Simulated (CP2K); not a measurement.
# C3H4S (SMILES C=C1CS1): GFN0-xTB

What is the energy difference between two shapes of C3H4S at GFN0-xTB? The job is set up through an ASE script.

The results are computed with CP2K 2026.2.

3 further runs of the same task are left out: 1 that didn't finish, 2 set aside as unsound or not needed.

## (1) The molecule

C3H4S has 8 atoms, charge 0, and is taken as a singlet. As SMILES, `C=C1CS1`. The coordinates come from a GFN2-xTB relaxation.

Bond lengths: C1–C2 1.309 Å, C2–C3 1.452 Å, C2–S4 1.735 Å, C3–S4 1.828 Å, C1–H5 1.075 Å, C1–H6 1.077 Å, C3–H7 1.083 Å, C3–H8 1.083 Å. Some angles: C1–C2–C3 148.0°, C1–C2–S4 142.6°, C3–C2–S4 69.4°, C2–C3–S4 62.6°, C2–S4–C3 48.0°, C2–C1–H5 122.0°, C2–C1–H6 120.5°, C2–C3–H7 119.3°, C2–C3–H8 119.3°, S4–C3–H7 115.2°.

## (2) Energy and gradient at GFN0-xTB

File cp2k_ase.py:

```python
import numpy as np
from ase import Atoms
from ase.calculators.cp2k import CP2K

atoms = Atoms(['C', 'C', 'C', 'S', 'H', 'H', 'H', 'H'],
              positions=[(-0.559750, 1.290890, -0.197050),
                         (-0.154570, 0.046600, -0.244750),
                         (0.579400, -1.034000, 0.388460),
                         (-0.212130, -1.386140, -1.221740),
                         (-1.154600, 1.726560, -0.979620),
                         (-0.303340, 1.918080, 0.640170),
                         (1.662170, -1.018560, 0.376320),
                         (0.142830, -1.543420, 1.238210)])
atoms.set_cell([18.8, 19.5, 18.5])
atoms.center()
cp2k_input = """
&FORCE_EVAL
   METHOD QS
   &DFT
      CHARGE 0
      MULTIPLICITY 1
      &QS
         METHOD XTB
         EPS_DEFAULT 1.0E-10
         &XTB
            GFN_TYPE 0
            CHECK_ATOMIC_CHARGES F
         &END XTB
      &END QS
      &POISSON
         PERIODIC NONE
         POISSON_SOLVER ANALYTIC
      &END POISSON
      &SCF
         SCF_GUESS ATOMIC
         EPS_SCF 1.0E-06
         MAX_SCF 150
         ADDED_MOS 2
         &DIAGONALIZATION
            ALGORITHM STANDARD
         &END DIAGONALIZATION
         &MIXING
            METHOD DIRECT_P_MIXING
            ALPHA 0.4
         &END MIXING
         &SMEAR ON
            METHOD FERMI_DIRAC
            ELECTRONIC_TEMPERATURE [K] 300
         &END SMEAR
      &END SCF
      &PRINT
         &MOMENTS
            PERIODIC F
            REFERENCE COM
            MAX_MOMENT 1
         &END MOMENTS
         &MO ON
            ENERGIES T
            OCCUPATION_NUMBERS T
            NDIGITS 6
            &EACH
               QS_SCF 0
            &END EACH
            ADD_LAST NUMERIC
         &END MO
         &HIRSHFELD OFF
         &END HIRSHFELD
      &END PRINT
   &END DFT
   &SUBSYS
   &END SUBSYS
&END FORCE_EVAL
"""
cp2k = CP2K(command="cp2k.psmp -s", label="gas", inp=cp2k_input, basis_set=None, basis_set_file=None, potential_file=None, pseudo_potential=None, xc=None, cutoff=None, max_scf=None, charge=None, uks=False,
            force_eval_method=None, print_level="LOW", poisson_solver=None, stress_tensor=False)
atoms.calc = cp2k
print("E / eV:", round(atoms.get_potential_energy(), 6))
forces = atoms.get_forces()
print(np.array2string(forces, precision=5, suppress_small=True))
print("largest force / (eV/A): %.4f" % np.linalg.norm(forces, axis=1).max())
```

Started as:

```sh
$ OMP_NUM_THREADS=1 python cp2k_ase.py
```

Log:

```text
E / eV: -319.454213
[[ 0.13735 -0.1459   0.15302]
 [ 0.01614 -0.51216 -0.29087]
 [-0.18113  0.14966 -0.23729]
 [ 0.08616  0.26372  0.31341]
 [-0.11563  0.07688 -0.15511]
 [ 0.0202   0.18509  0.14619]
 [ 0.06278  0.01106  0.00723]
 [-0.02587 -0.02835  0.06342]]
largest force / (eV/A): 0.5892
```

gas.out:

```text
CP2K| version string:                                       CP2K version 2026.2
 CP2K| Input file name                                                   gas.inp

 GLOBAL| Basis set file name                                           BASIS_SET
 GLOBAL| Potential file name                                           POTENTIAL
 GLOBAL| Coordinate file name                                      __STD_INPUT__
 GLOBAL| Method name                                                        CP2K
 GLOBAL| Project name                                                        gas
 GLOBAL| Run type                                                   ENERGY_FORCE
 GLOBAL| FFT library                                                       FFTW3
 GLOBAL| Diagonalization library                                       ScaLAPACK
 GLOBAL| Global print level                                                  LOW
 GLOBAL| Total number of message passing processes                             1
 GLOBAL| Number of threads for this process                                    1
 GLOBAL| CPU model name                                                  UNKNOWN

 GENERATE|  Preliminary Number of Bonds generated:                             0
 GENERATE|  Achieved consistency in connectivity generation.

 *** WARNING in qs_kind_types.F:2330 :: Information provided in the input ***
 *** file regarding BASIS for KIND <C> will be ignored!                   ***

 *** WARNING in qs_kind_types.F:2330 :: Information provided in the input ***
 *** file regarding BASIS for KIND <S> will be ignored!                   ***

 *** WARNING in qs_kind_types.F:2330 :: Information provided in the input ***
 *** file regarding BASIS for KIND <H> will be ignored!                   ***

 TOTAL NUMBERS AND MAXIMUM NUMBERS

[... 41 lines left out ...]
  Core Hamiltonian energy:                                    -11.90258764421379
  Repulsive potential energy:                                   0.17584340738375
  SRB Correction energy:                                        0.00000000000000
  Charge equilibration energy:                                 -0.01115854334744
  Dispersion energy:                                           -0.00182402998472
  Electronic entropic energy:                                  -0.00000000000000
  Fermi energy:                                                -0.28016307996735
[... 1 line left out ...]
  Total energy:                                               -11.73972681016220
[... 1 line left out ...]
 TB_DIPOLE| Dipole type                                             non-periodic
 TB_DIPOLE| Ref. Point [Bohr]      17.07234455      17.03044781      16.45493140
 TB_DIPOLE| Moment [a.u.]           0.32368390      -0.01245007       0.56255770
 TB_DIPOLE| Moment [Debye]          0.82272234      -0.03164492       1.42987890
 TB_DIPOLE| Derivative [a.u.]       0.00000000       0.00000000       0.00000000
[... 13 lines left out ...]
 EEQ| Molecular solver time[s]                                             0.000
 EEQ| Molecular solver time[s]                                             0.000

 ENERGY| Total FORCE_EVAL ( QS ) energy [hartree]            -11.739726810162201

 -------------------------------------------------------------------------------
 -                                                                             -
 -                                T I M I N G                                  -
 -                                                                             -
 -------------------------------------------------------------------------------
 SUBROUTINE                       CALLS  ASD         SELF TIME        TOTAL TIME
                                MAXIMUM       AVERAGE  MAXIMUM  AVERAGE  MAXIMUM
 CP2K                                 1  1.0    0.040    0.040    0.059    0.059
 qs_forces                            1  2.0    0.000    0.000    0.007    0.007
 qs_init_subsys                       1  2.0    0.002    0.002    0.006    0.006
 read_input                           1  2.0    0.004    0.004    0.006    0.006
 qs_energies                          1  3.0    0.000    0.000    0.004    0.004
 parser_read_line                   598  3.5    0.000    0.000    0.003    0.003
 parser_read_line_low                 4  4.2    0.003    0.003    0.003    0.003
 section_vals_parse                  22  6.0    0.000    0.000    0.002    0.002
 build_gfn0_xtb_matrices              2  4.0    0.002    0.002    0.002    0.002
 qs_env_rebuild_pw_env                3  3.7    0.000    0.000    0.002    0.002
 pw_env_rebuild                       2  4.5    0.000    0.000    0.002    0.002
 cp_dbcsr_plus_fm_fm_t                3  7.0    0.000    0.000    0.002    0.002
 init_scf_run                         1  4.0    0.000    0.000    0.001    0.001
 qs_energies_init_hamiltonians        1  4.0    0.000    0.000    0.001    0.001
 dbcsr_multiply_generic               3  8.0    0.000    0.000    0.001    0.001
 -------------------------------------------------------------------------------

 -------------------------------------------------------------------------------
```

Wall time 0.74 s (1 thread of Arm Neoverse V2, shared host).

## (3) The distorted shape

File job.py:

```python
import numpy as np
from ase import Atoms
from ase.calculators.cp2k import CP2K

atoms = Atoms(['C', 'C', 'C', 'S', 'H', 'H', 'H', 'H'],
              positions=[(-0.504887, 1.282321, -0.283212),
                         (-0.133469, 0.093367, -0.193563),
                         (0.571278, -1.008087, 0.359077),
                         (-0.151104, -1.419219, -1.204138),
                         (-1.120300, 1.730260, -0.944102),
                         (-0.290857, 1.901128, 0.684272),
                         (1.615605, -0.985200, 0.299366),
                         (0.062796, -1.468720, 1.167792)])
atoms.set_cell([18.7, 19.4, 18.4])
atoms.center()
inp = """
&FORCE_EVAL
    METHOD QS
    &DFT
        &QS
            METHOD XTB
            EPS_DEFAULT 1.0E-10
            &XTB
                GFN_TYPE 0
                CHECK_ATOMIC_CHARGES F
            &END XTB
        &END QS
        &POISSON
            PERIODIC NONE
            POISSON_SOLVER ANALYTIC
        &END POISSON
        &SCF
            SCF_GUESS ATOMIC
            EPS_SCF 1.0E-06
            MAX_SCF 150
            ADDED_MOS 2
            &DIAGONALIZATION
                ALGORITHM STANDARD
            &END DIAGONALIZATION
            &MIXING
                METHOD DIRECT_P_MIXING
                ALPHA 0.4
            &END MIXING
            &SMEAR ON
                METHOD FERMI_DIRAC
                ELECTRONIC_TEMPERATURE [K] 300
            &END SMEAR
        &END SCF
        &PRINT
            &MOMENTS
                PERIODIC F
                REFERENCE COM
                MAX_MOMENT 1
            &END MOMENTS
            &MO ON
                ENERGIES T
                OCCUPATION_NUMBERS T
                NDIGITS 6
                &EACH
                    QS_SCF 0
                &END EACH
                ADD_LAST NUMERIC
            &END MO
            &HIRSHFELD OFF
            &END HIRSHFELD
        &END PRINT
    &END DFT
    &SUBSYS
    &END SUBSYS
&END FORCE_EVAL
"""
calculator = CP2K(command="cp2k.psmp -s", label="molecule", inp=inp, basis_set=None, basis_set_file=None, potential_file=None, pseudo_potential=None, xc=None, cutoff=None, max_scf=None, charge=None, uks=False,
            force_eval_method=None, print_level="LOW", poisson_solver=None, stress_tensor=False)
atoms.calc = calculator
print("E / eV:", round(atoms.get_potential_energy(), 6))
forces = atoms.get_forces()
print(np.array2string(forces, precision=5, suppress_small=True))
print("largest force / (eV/A): %.4f" % np.linalg.norm(forces, axis=1).max())
```

Started as:

```sh
$ OMP_NUM_THREADS=1 python job.py
```

Log:

```text
E / eV: -318.86602
[[ 0.92235  3.12536  4.25577]
 [ 0.75497 -4.03151 -1.52405]
 [-0.57211  0.34809  0.40793]
 [-0.70569  0.54547 -0.74027]
 [-1.74289  1.26099 -2.26821]
 [-0.27752 -0.56052 -1.6013 ]
 [ 1.54321 -0.08368  0.48071]
 [ 0.07769 -0.60421  0.98943]]
largest force / (eV/A): 5.3601
```

molecule.out:

```text
CP2K| version string:                                       CP2K version 2026.2
 CP2K| Input file name                                              molecule.inp

 GLOBAL| Basis set file name                                           BASIS_SET
 GLOBAL| Potential file name                                           POTENTIAL
 GLOBAL| Coordinate file name                                      __STD_INPUT__
 GLOBAL| Method name                                                        CP2K
 GLOBAL| Project name                                                   molecule
 GLOBAL| Run type                                                   ENERGY_FORCE
 GLOBAL| FFT library                                                       FFTW3
 GLOBAL| Diagonalization library                                       ScaLAPACK
 GLOBAL| Global print level                                                  LOW
 GLOBAL| Total number of message passing processes                             1
 GLOBAL| Number of threads for this process                                    1
 GLOBAL| CPU model name                                                  UNKNOWN

 GENERATE|  Preliminary Number of Bonds generated:                             0
 GENERATE|  Achieved consistency in connectivity generation.

 *** WARNING in qs_kind_types.F:2330 :: Information provided in the input ***
 *** file regarding BASIS for KIND <C> will be ignored!                   ***

 *** WARNING in qs_kind_types.F:2330 :: Information provided in the input ***
 *** file regarding BASIS for KIND <S> will be ignored!                   ***

 *** WARNING in qs_kind_types.F:2330 :: Information provided in the input ***
 *** file regarding BASIS for KIND <H> will be ignored!                   ***

 TOTAL NUMBERS AND MAXIMUM NUMBERS

[... 41 lines left out ...]
  Core Hamiltonian energy:                                    -11.92277002178918
  Repulsive potential energy:                                   0.21777357793046
  SRB Correction energy:                                        0.00000000000000
  Charge equilibration energy:                                 -0.01128808677425
  Dispersion energy:                                           -0.00182660878001
  Electronic entropic energy:                                  -0.00000000000000
  Fermi energy:                                                -0.27318942302764
[... 1 line left out ...]
  Total energy:                                               -11.71811113941297
[... 1 line left out ...]
 TB_DIPOLE| Dipole type                                             non-periodic
 TB_DIPOLE| Ref. Point [Bohr]      17.05995401      16.87628608      16.40309528
 TB_DIPOLE| Moment [a.u.]           0.30844827       0.42057311       0.81370168
 TB_DIPOLE| Moment [Debye]          0.78399722       1.06899011       2.06822318
 TB_DIPOLE| Derivative [a.u.]       0.00000000       0.00000000       0.00000000
[... 13 lines left out ...]
 EEQ| Molecular solver time[s]                                             0.000
 EEQ| Molecular solver time[s]                                             0.000

 ENERGY| Total FORCE_EVAL ( QS ) energy [hartree]            -11.718111139412967

 -------------------------------------------------------------------------------
 -                                                                             -
 -                                T I M I N G                                  -
 -                                                                             -
 -------------------------------------------------------------------------------
 SUBROUTINE                       CALLS  ASD         SELF TIME        TOTAL TIME
                                MAXIMUM       AVERAGE  MAXIMUM  AVERAGE  MAXIMUM
 CP2K                                 1  1.0    0.042    0.042    0.061    0.061
 qs_forces                            1  2.0    0.000    0.000    0.006    0.006
 qs_init_subsys                       1  2.0    0.002    0.002    0.006    0.006
 read_input                           1  2.0    0.004    0.004    0.006    0.006
 qs_energies                          1  3.0    0.000    0.000    0.004    0.004
 parser_read_line                   596  3.5    0.000    0.000    0.003    0.003
 parser_read_line_low                 4  4.2    0.003    0.003    0.003    0.003
 build_gfn0_xtb_matrices              2  4.0    0.002    0.002    0.002    0.002
 section_vals_parse                  22  6.0    0.000    0.000    0.002    0.002
 qs_env_rebuild_pw_env                3  3.7    0.000    0.000    0.002    0.002
 pw_env_rebuild                       2  4.5    0.000    0.000    0.002    0.002
 cp_dbcsr_plus_fm_fm_t                3  7.0    0.000    0.000    0.002    0.002
 init_scf_run                         1  4.0    0.000    0.000    0.001    0.001
 -------------------------------------------------------------------------------

 -------------------------------------------------------------------------------
```

Wall time 0.72 s (1 thread of Arm Neoverse V2, shared host).

## (4) What came out

Level: GFN0-xTB.

| quantity | value |
| --- | --- |
| first shape: total energy | -11.73973 Eh |
| first shape: dipole moment (from atomic charges alone) | 1.65 D |
| first shape: HOMO energy | -10.76 eV |
| first shape: LUMO energy | -6.72 eV |
| first shape: HOMO–LUMO gap | 4.04 eV |
| first shape: dispersion energy | -4.79 kJ/mol |
| distorted shape: total energy | -11.71811 Eh |
| distorted shape: dipole moment (from atomic charges alone) | 2.46 D |
| distorted shape: HOMO energy | -10.80 eV |
| distorted shape: LUMO energy | -6.54 eV |
| distorted shape: HOMO–LUMO gap | 4.27 eV |
| distorted shape: dispersion energy | -4.80 kJ/mol |
| energy change with the atoms displaced | 0.588 eV |

With the atoms displaced the energy rises by 0.59 eV (13.6 kcal/mol). The first shape isn't relaxed at this level, so the change isn't measured from a minimum. The dipole (first shape) comes from point charges on the atoms alone, without atomic dipoles, so it is partial. The dipole (distorted shape) comes from point charges on the atoms alone, without atomic dipoles, so it is partial.
